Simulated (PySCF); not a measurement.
# How exact exchange moves a shielding

Molecule: 2-methoxyethanol (COCCO, C$_{3}$H$_{8}$O$_{2}$).

Molfile (atoms numbered from 1):
```
C3H8O2
     RDKit          3D

 13 12  0  0  0  0  0  0  0  0999 V2000
    1.9367   -0.0690    0.1795 C   0  0  0  0  0  0  0  0  0  0  0  0
    0.5981    0.0594    0.5452 O   0  0  0  0  0  0  0  0  0  0  0  0
   -0.3074   -0.3753   -0.4324 C   0  0  0  0  0  0  0  0  0  0  0  0
   -1.6896   -0.0183    0.0631 C   0  0  0  0  0  0  0  0  0  0  0  0
   -1.7984    1.3545    0.2956 O   0  0  0  0  0  0  0  0  0  0  0  0
    2.2136   -1.1247   -0.0101 H   0  0  0  0  0  0  0  0  0  0  0  0
    2.5526    0.3085    1.0076 H   0  0  0  0  0  0  0  0  0  0  0  0
    2.1742    0.5135   -0.7327 H   0  0  0  0  0  0  0  0  0  0  0  0
   -0.1099    0.1411   -1.3942 H   0  0  0  0  0  0  0  0  0  0  0  0
   -0.2176   -1.4671   -0.6079 H   0  0  0  0  0  0  0  0  0  0  0  0
   -2.4385   -0.3010   -0.6938 H   0  0  0  0  0  0  0  0  0  0  0  0
   -1.9027   -0.6116    0.9763 H   0  0  0  0  0  0  0  0  0  0  0  0
   -1.0112    1.5900    0.8037 H   0  0  0  0  0  0  0  0  0  0  0  0
  1  2  1  0
  2  3  1  0
  3  4  1  0
  4  5  1  0
  1  6  1  0
  1  7  1  0
  1  8  1  0
  3  9  1  0
  3 10  1  0
  4 11  1  0
  4 12  1  0
  5 13  1  0
M  END
```

GIAO shieldings (ppm, equivalent atoms averaged) in PySCF on the PBE0-D3(BJ)/def2-SVP geometry, basis pcSseg-2, gas phase, non-relativistic:

| functional | exact exchange (%) | σ(C3) | σ(C4) | σ(C1) | σ(O5) |
| --- | --- | --- | --- | --- | --- |
| BLYP | 0 | 92.1 | 105.4 | 111.1 | 292.3 |
| BP86 | 0 | 97.7 | 111.0 | 115.7 | 297.8 |
| PBE | 0 | 97.6 | 111.0 | 115.9 | 297.5 |
| B3LYP | 20 | 99.0 | 112.0 | 117.1 | 301.4 |
| PBE0 | 25 | 105.7 | 118.6 | 122.8 | 307.8 |
| BHandHLYP | 50 | 107.9 | 120.3 | 124.7 | 311.5 |
| HF | 100 | 121.5 | 132.4 | 136.1 | 324.1 |

Q: Fit each shielding as a line in the percentage of exact exchange.

A: σ(C3) = 96.0 + 0.26 x (rms 2.3 ppm); σ(C4) = 109.4 + 0.23 x (rms 2.3 ppm); σ(C1) = 114.4 + 0.22 x (rms 2.0 ppm); σ(O5) = 296.7 + 0.28 x (rms 2.4 ppm). The functionals also differ in their semilocal parts, which the line can't hold; Hartree–Fock has no correlation at all.

Q: What does the line predict for mPW1PW91 (25 %), and what does the run give?

A: σ(C3): 102.5 predicted, 105.3 computed; σ(C4): 115.2 predicted, 118.0 computed; σ(C1): 119.9 predicted, 122.2 computed; σ(O5): 303.7 predicted, 307.3 computed ppm.

Timing: 8 timed runs behind this (inputs of 13 atoms) took 13 to 34 s of wall time each (median 23 s), on one thread of Intel Xeon 6975P-C (where recorded). For example: HF/pcSseg-2 NMR shielding, 13 s; BHandHLYP/pcSseg-2 NMR shielding, 22 s; B3LYP/pcSseg-2 NMR shielding, 23 s; mPW1PW91/pcSseg-2 NMR shielding, 23 s; BP86/pcSseg-2 NMR shielding, 32 s; PBE/pcSseg-2 NMR shielding, 34 s. Each time covers all that its run computed. Some hosts were shared, so the times are rough.
